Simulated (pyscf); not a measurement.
Elementary routes open to Cl–Ga (SMILES [Cl][Ga]) [singlet] + H₂C=CH₂ (SMILES C=C) in the gas phase (singlet surface):
A. H₂C=CH–GaH–Cl (SMILES C=[CH][GaH][Cl]) (C–H broken; C–Ga, Ga–H formed)
B. C₂H₄ClGa (SMILES [Cl][Ga]1[CH2][CH2]1) (none broken; C–Ga, C–Ga formed)

Structures and frequencies: ωB97X-D3(BJ)/def2-SVP in PySCF. MP2 and CC: frozen core, UHF for open shells. ΔMP2 is the change of the MP2 total energy from the triple- to the quadruple-zeta basis.

**Question.** Rank the routes by free-energy barrier at 600 K, lowest first, for CCSD(T)/def2-TZVPP + ΔMP2(QZVPP) energies (ideal gas, 1 atm, RRHO with modes under 100 cm⁻¹ raised to 100, one conformer, R ln 2 for chiral ones without a mode under 150 cm⁻¹).

**Answer.** B (3.34 eV), A (4.08 eV)

Route B is the fastest of these, ahead of the next by 0.74 eV. The most stable products are those of A (ΔG = +0.76 eV), whose barrier is 0.74 eV higher: the kinetic and the thermodynamic product differ. At 1200 K B is still the fastest. A: On the reactant side the descent ends in a complex, 0.22 eV under the separated species and 3.86 eV under the saddle at ωB97X-D3(BJ)/def2-TZVP. B: On the reactant side the descent ends in a complex (not fully relaxed), 0.22 eV under the separated species and 3.08 eV under the saddle at ωB97X-D3(BJ)/def2-TZVP. Only these routes are compared; each barrier is that of the saddle found, and lower ones may exist. One closed-shell reference is unstable to symmetry breaking; treat the single-reference values with care. The CCSD(T) − MP2 part came from the unnamed code, without density fitting, on the same reference. The frozen core leaves the outer d or s,p core shells of the metals and heavy elements correlated in the MP2 and CC values, and def2-TZVPP describes them poorly, which can shift differences by a few kcal/mol. Elements up to Kr have no core potential and no relativistic terms here.
